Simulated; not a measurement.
Gas-phase electronic energies from the program, PBE0-D4/def2-TZVP geometries. CBS: MP2 limit from def2 TZ/QZ plus the TZ coupled-cluster correction, frozen cores. This one scheme is used for every species. DFT in def2-TZVPP. B3LYP here is the variant with VWN-RPA as its local correlation; programs differ in this. HSE06 is defined as in plane-wave codes. One conformer a species, not always the lowest.

Reaction (substitution at a C–C bond): `OC(Cl)CF` + CH₃OH → `COC(O)Cl` + `CF`

```json
{"level": "revPBE-D4", "ΔE (kJ/mol)": "12.4", "difference from CCSD(T)/CBS": "-3.7"}
{"level": "BLYP-D4", "ΔE (kJ/mol)": "9.3", "difference from CCSD(T)/CBS": "-6.8"}
{"level": "r2SCAN-D4", "ΔE (kJ/mol)": "11.7", "difference from CCSD(T)/CBS": "-4.4"}
{"level": "B97M-V", "ΔE (kJ/mol)": "10.7", "difference from CCSD(T)/CBS": "-5.4"}
{"level": "PBE0-D4", "ΔE (kJ/mol)": "13.7", "difference from CCSD(T)/CBS": "-2.4"}
{"level": "B3LYP-D4", "ΔE (kJ/mol)": "10.5", "difference from CCSD(T)/CBS": "-5.6"}
{"level": "r2SCAN0-D4", "ΔE (kJ/mol)": "13.0", "difference from CCSD(T)/CBS": "-3.1"}
{"level": "HSE06-D4", "ΔE (kJ/mol)": "13.7", "difference from CCSD(T)/CBS": "-2.4"}
{"level": "BHLYP-D4", "ΔE (kJ/mol)": "10.9", "difference from CCSD(T)/CBS": "-5.2"}
{"level": "CAM-B3LYP-D4", "ΔE (kJ/mol)": "10.0", "difference from CCSD(T)/CBS": "-6.1"}
{"level": "ωB97X-V", "ΔE (kJ/mol)": "11.4", "difference from CCSD(T)/CBS": "-4.7"}
{"level": "ωB97M-V", "ΔE (kJ/mol)": "13.2", "difference from CCSD(T)/CBS": "-2.9"}
{"level": "B2PLYP", "ΔE (kJ/mol)": "11.4", "difference from CCSD(T)/CBS": "-4.7"}
{"level": "PBE-QIDH", "ΔE (kJ/mol)": "14.1", "difference from CCSD(T)/CBS": "-2.0"}
{"level": "PBE", "ΔE (kJ/mol)": "12.6", "difference from CCSD(T)/CBS": "-3.5"}
{"level": "revPBE", "ΔE (kJ/mol)": "12.5", "difference from CCSD(T)/CBS": "-3.6"}
{"level": "BLYP", "ΔE (kJ/mol)": "9.3", "difference from CCSD(T)/CBS": "-6.8"}
{"level": "r2SCAN", "ΔE (kJ/mol)": "12.0", "difference from CCSD(T)/CBS": "-4.1"}
{"level": "PBE0", "ΔE (kJ/mol)": "14.0", "difference from CCSD(T)/CBS": "-2.1"}
{"level": "B3LYP", "ΔE (kJ/mol)": "10.7", "difference from CCSD(T)/CBS": "-5.4"}
{"level": "r2SCANh", "ΔE (kJ/mol)": "12.5", "difference from CCSD(T)/CBS": "-3.6"}
{"level": "r2SCAN0", "ΔE (kJ/mol)": "13.2", "difference from CCSD(T)/CBS": "-2.9"}
{"level": "HSE06", "ΔE (kJ/mol)": "13.9", "difference from CCSD(T)/CBS": "-2.2"}
{"level": "BHLYP", "ΔE (kJ/mol)": "11.1", "difference from CCSD(T)/CBS": "-5.0"}
{"level": "RPA@PBE/def2-TZVPP", "ΔE (kJ/mol)": "11.9", "difference from CCSD(T)/CBS": "-4.2"}
{"level": "HF/def2-SVP", "ΔE (kJ/mol)": "3.2", "difference from CCSD(T)/CBS": "-12.9"}
{"level": "MP2/def2-SVP", "ΔE (kJ/mol)": "7.7", "difference from CCSD(T)/CBS": "-8.4"}
{"level": "CCSD/def2-SVP", "ΔE (kJ/mol)": "7.2", "difference from CCSD(T)/CBS": "-8.9"}
{"level": "CCSD(T)/def2-SVP", "ΔE (kJ/mol)": "6.3", "difference from CCSD(T)/CBS": "-9.8"}
{"level": "HF/def2-TZVPP", "ΔE (kJ/mol)": "8.4", "difference from CCSD(T)/CBS": "-7.7"}
{"level": "MP2/def2-TZVPP", "ΔE (kJ/mol)": "14.1", "difference from CCSD(T)/CBS": "-2.0"}
{"level": "SCS-MP2/def2-TZVPP", "ΔE (kJ/mol)": "12.7", "difference from CCSD(T)/CBS": "-3.4"}
{"level": "CCSD/def2-TZVPP", "ΔE (kJ/mol)": "13.8", "difference from CCSD(T)/CBS": "-2.3"}
{"level": "CCSD(T)/def2-TZVPP", "ΔE (kJ/mol)": "13.0", "difference from CCSD(T)/CBS": "-3.1"}
{"level": "HF/def2-QZVPP", "ΔE (kJ/mol)": "8.3", "difference from CCSD(T)/CBS": "-7.8"}
{"level": "MP2/def2-QZVPP", "ΔE (kJ/mol)": "15.8", "difference from CCSD(T)/CBS": "-0.3"}
{"level": "SCS-MP2/def2-QZVPP", "ΔE (kJ/mol)": "14.5", "difference from CCSD(T)/CBS": "-1.6"}
{"level": "HF/CBS(def2)", "ΔE (kJ/mol)": "8.3", "difference from CCSD(T)/CBS": "-7.8"}
{"level": "MP2/CBS(def2)", "ΔE (kJ/mol)": "17.2", "difference from CCSD(T)/CBS": "1.1"}
{"level": "CCSD/CBS(def2)", "ΔE (kJ/mol)": "16.9", "difference from CCSD(T)/CBS": "0.8"}
{"level": "CCSD(T)/CBS", "ΔE (kJ/mol)": "16.1", "difference from CCSD(T)/CBS": "0"}
```

Largest T1 diagnostic among the species: 0.011.

In def2-TZVPP, CCSD(T) changes the Hartree–Fock value by +4.6 kJ/mol (the triples alone add −0.8 kJ/mol) and MP2 changes it by +5.7 kJ/mol. Leaving LDA and LC-ωPBE aside and taking each functional with its dispersion term where it has one, the values spread over 4.9 kJ/mol, from BLYP-D4 to PBE-QIDH. At CCSD(T), def2-SVP lies −9.8 kJ/mol from the extrapolated value and def2-TZVPP −3.1 kJ/mol.

CCSD(T)/CBS has its own doubt, a few kJ/mol and more with outer-core shells, so smaller differences from it don't rank the levels.

Wall-clock times of runs on species here (5 to 10 atoms): HSE06-D4/def2-TZVPP single point, 0.65 s on 2 threads; PBE-D4/def2-TZVPP single point (4 runs), 0.7 to 1.9 s each on 2 to 4 threads; CAM-B3LYP-D4/def2-TZVPP single point (4 runs), 0.65 to 2.3 s each on 2 to 4 threads; r2SCAN-D4/def2-TZVPP single point (4 runs), 1.4 to 3.2 s each on 2 to 4 threads; PBE0-D4/def2-TZVP relaxation (4 runs), 4.2 to 17 s each on 2 to 4 threads; CCSD(T)/def2-QZVPP single point (2 runs), 16 to 87 s each on 2 threads. They ran on Arm Neoverse V2 or Intel Xeon Platinum 8581C (where recorded). Some hosts were shared, so the times are rough. The program was a development build.
